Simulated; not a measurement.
Wurtzite MgTe was calculated with Hartree–Fock (PAW).

Output (set-up and result lines):

```
Relaxation: its limit of steps is 80 (relax.max_steps)
Crystal: 4 atoms, lattice volume = 145.967 Å³
Basis set: ecut = 460 eV, 3285 PW (Γ), exchange–correlation on 72×72×108 points (8 copies of the dense FFT grid, shifted against one another)
Bands: 32, of which v1, the nominal top of the filled ones, is band 26 counted from 1 (25 counted from 0)
Symmetry: 12 space group operations
Space group: P63mc (ITA 186), of the structure as read, at distance tolerance 5.3e-5 Å
k-points: 21 of 144 (time reversal used)
Functional: x = pbe(κ = 0.804, μ = 0.2195149727645171), c = none, warm-up for x = 0 pbe(κ = 0.804, μ = 0.2195149727645171) + 1 exact, c = none
SCF iter   1: F=—  HF=-17634.450677 eV  |F-HF|=—  |Δ(HF+E_count)|=         —  Δρ=3.86e-3  dr2=2.04e-2
SCF iter   2: F=—  HF=-17634.437783 eV  |F-HF|=—  |Δ(HF+E_count)|=   1.29e-2  Δρ=9.06e-4  dr2=9.15e-4
  ...
SCF 1 converged in 8 iterations: F = -17634.437771 eV  dr2 = 3.79e-11
Crystal: 4 atoms, lattice volume = 145.967 Å³
Initial density: handed on by an earlier stage of this run
Functional: x = 0 pbe(κ = 0.804, μ = 0.2195149727645171) + 1 exact, c = none
Crystal: 4 atoms, lattice volume = 145.967 Å³
Crystal: 4 atoms, lattice volume = 145.967 Å³
Crystal: 4 atoms, lattice volume = 145.967 Å³
Crystal: 4 atoms, lattice volume = 145.967 Å³
SCF 6 converged in 2 iterations: F = -17669.235332 eV  dr2 = 1.86e-11
Crystal: 4 atoms, lattice volume = 145.967 Å³
SCF 7 converged in 2 iterations: F = -17669.235332 eV  dr2 = 4.82e-12
Crystal: 4 atoms, lattice volume = 145.967 Å³
SCF iter   1: F=—  HF=-17669.235332 eV  |F-HF|=—  |Δ(HF+E_count)|=         —  Δρ=5.51e-8  dr2=2.33e-12
SCF iter   2: F=-17669.235332 eV  HF=-17669.235332 eV  |F-HF|=3.64e-12  |Δ(HF+E_count)|=    0.00e0  Δρ=2.18e-8  dr2=4.45e-13
SCF 8 converged in 2 iterations: F = -17669.235332 eV  dr2 = 4.45e-13
Free energy (F): -17669.235332 eV
Internal energy: -17669.235332 eV  (E = F + TS)
E sigma→0 (E₀):  -17669.235332 eV
Fermi energy:    5.522476 eV
--- Stress (GPa, compression-positive) ---
       -0.842161       0.000000      -0.000000
       -0.000000      -0.842161       0.000000
       -0.000000       0.000000      -0.843733
  P = ⅓ Tr σ = -0.8427 GPa (-8.427 kbar)
```

Question: Write an input file that could have produced this run (the log leaves some choices open).

Answer: This is not unique; one that fits is 
Input:
```yaml
crystal:
  lattice:
    - [2.3459597343, -4.0633214523, 0.0]
    - [2.3459597343, 4.0633214523, 0.0]
    - [0.0, 0.0, 7.656358667]
  atoms:
    - { symbol: Mg, position: [0.6666666667, 0.3333333333, 0.5000813357] }
    - { symbol: Mg, position: [0.3333333333, 0.6666666667, 0.0000813357] }
    - { symbol: Te, position: [0.6666666667, 0.3333333333, 0.8759186643] }
    - { symbol: Te, position: [0.3333333333, 0.6666666667, 0.3759186643] }
basis:
  ecutwfc: 460
  ecutrho_ratio: 4
  xc_grid: 2
kpoints:
  mp_grid: { grid: [6, 6, 4] }
hamiltonian:
  xc: hf
  dispersion: none
  pseudopotentials: { kind: paw }
scf:
  occupations: { method: fermi_dirac, width: 0.01 }
output:
  forces: true
  stress: true
  eigenvalues: true
relax:
  f_tol: 0.01
  escape_saddle: false
  max_steps: 80
  cell: { stress_tol: 0.05, fix: [volume] }
```

The cell is one volume of an energy–volume scan, off the minimum.

The PAW data were made under PBE.

The volume was held fixed above this level's own minimum, as the negative pressure shows, so it is not the Hartree–Fock equilibrium volume.

The result took very roughly 17 core-minutes.

The program is a first-principles code.
